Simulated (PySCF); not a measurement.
An unknown is described by computed data only.

Formula: C3H6O3.

| Property | Result |
| --- | --- |
| Valence photoelectron | vertical ionisation energy: 10.95 eV [ΔSCF PBE0/def2-SVPD] |
| UV, first state | lowest singlet excitation: 7.13 eV (174 nm, f = 0.000) [TDDFT PBE0/def2-SVPD] |
| Couplings | largest of the computed one-bond spin–spin couplings (means over like bonds): 13C–1H +152.1 (×6), 17O–13C +28.9, 17O–13C +19.5 (×2), 17O–13C +17.8 (×2) Hz [B3LYP/pcJ-1, spin–dipole term left out] |
| Polarisability | 49.5 au [PBE0/def2-SVPD] |
| 1H NMR | chemical shifts (computed TMS as zero) by class: 3.62 (6 H) ppm [GIAO PBE0/pcSseg-1] |
| 13C NMR | chemical shifts (computed TMS as zero) by class: 162.0 (1 C), 54.2 (2 C) ppm [GIAO PBE0/pcSseg-1] |
| UV, strongest line | among the 10 lowest singlet transitions: S5 at 8.67 eV (143 nm, f = 0.263) [TDDFT PBE0/def2-SVPD] |
| NMR, other nuclei | isotropic shieldings of nuclei other than C and H, by class: 25 (1 O), 194 (2 O) ppm [GIAO PBE0/pcSseg-1] |
| Dipole | 0.47 D [PBE0/def2-SVPD] |
| Rotational structure | rotational constants A, B, C: 10.549, 2.386, 1.996 GHz [PBE0-D3(BJ)/def2-SVP] |

The electronic properties come from PySCF, for the isolated species, density fitting. Levels stand in brackets. One conformer (not necessarily the lowest) at the PBE0-D3(BJ)/def2-SVP geometry, without solvent, vibrations or thermal averaging. NMR values are class means; diastereotopic atoms form classes of their own.

Task: Propose a structure and show how it fits.

Result: Numbering: `[CH3:1][O:2][C:3](=[O:4])[O:5][CH3:6]`. Its formula, C3H6O3, gives 1 degree of unsaturation: 0 rings and 1 π bond in the structure found. 3 carbons fall into 2 classes; from least to most shielded: carbonate carbon [C3] (162.0 ppm), methoxy carbon [C1/C6] (54.2 ppm, 2 C). All hydrogens form one class (3.62 ppm): methyl hydrogen. The other shieldings belong to: 25 ppm, carbonate carbonyl oxygen [O4]; 194 ppm, oxygen singly bound to a carbonyl carbon [O2/O5]. The couplings run between: +152.1 Hz, methoxy carbon [C1] and its hydrogen (with 5 like pairs); +28.9 Hz, carbonate carbonyl oxygen [O4] and carbonate carbon [C3]; +19.5 Hz, oxygen singly bound to a carbonyl carbon [O2] and methoxy carbon [C1] (with 1 like pair); +17.8 Hz, oxygen singly bound to a carbonyl carbon [O2] and carbonate carbon [C3] (with 1 like pair). The first electron is taken from the HOMO, whose largest Löwdin shares are 0.67 on the carbonate carbonyl oxygen, 0.12 on each of 2 atoms of one kind (oxygen singly bound to a carbonyl carbon) and 0.06 on the carbonate carbon. By its constants the optimised geometry is an asymmetric top. Structure: dimethyl carbonate, `COC(=O)OC`. Computed isomers that give other values at the same levels: `C1OCOCO1` (13C chemical shifts (computed TMS as zero) by class: 94.1 (3 C) ppm); `COCC(=O)O` (rotational constant A: 7.828 GHz; this holds for the one conformer computed). The assignments are read from this structure; whether some other isomer fits the data as well wasn't checked.

The values belong to the conformer `[CH3:1][O:2][C:3](=[O:4])[O:5][CH3:6]`: C1–O2–C3–O4 0°, O2–C3–O5–C6 180°.

Wall times with 12 atoms in the input: PBE0/pcSseg-1 NMR shielding (2 runs), 9.4 to 9.9 s each; B3LYP/pcJ-1 indirect spin-spin coupling, 20 s; PBE0-D3(BJ)/def2-SVP geometry optimisation (2 runs), 28 to 42 s each; TDDFT PBE0/def2-SVPD, 1.7 min. They ran on one thread of Intel Xeon Platinum 8488C (where recorded). This isn't a like-for-like benchmark. Some hosts were shared with other jobs.
